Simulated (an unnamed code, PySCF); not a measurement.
Free Lewis bases, each on its own and not bound to In(CH3)3. Gas-phase values, no solvent. One relaxed conformer stands for each flexible species; it need not be the lowest. Strings in code marks are SMILES.

Quantity: vertical ionisation energy (energy after one electron is removed minus that of the parent at the parent's geometry), in eV.

Level 1: frozen-core MP2/def2-TZVPP // B3LYP-D3(BJ)/def2-SVP (unnamed code)
Level 2: PBE/6-31G* // B3LYP-D3(BJ)/def2-SVP (PySCF)
Level 3: minus the HOMO energy of HF/6-31G* // B3LYP-D3(BJ)/def2-SVP (PySCF)
Level 4: HF/def2-TZVPP // B3LYP-D3(BJ)/def2-SVP (unnamed code)

```csv
species,level 2,level 3,level 4
`CC#N`,11.96,12.42,10.86
`COC`,9.53,11.38,8.89
`C#N`,13.62,13.32,11.95
`O`,12.33,13.54,10.92
`CN(C)C`,7.97,9.41,7.11
`N`,10.72,11.59,9.46
`S`,10.32,10.46,9.18
`CSC`,8.48,9.12,7.59
`CO`,10.40,12.06,9.71
```

Problem. What does level 1 give for each, and how far do the other levels lie from it on average?

Solution. 
- `CC#N`: 12.84
- `COC`: 10.48
- `C#N`: 14.02
- `O`: 12.73
- `CN(C)C`: 8.57
- `N`: 10.98
- `S`: 10.31
- `CSC`: 8.75
- `CO`: 11.34
Mean absolute difference from level 1, which has limits of its own, over these rows (drawn at random from the members that have all these levels): level 2 0.52 eV, level 3 0.61 eV, level 4 1.60 eV.
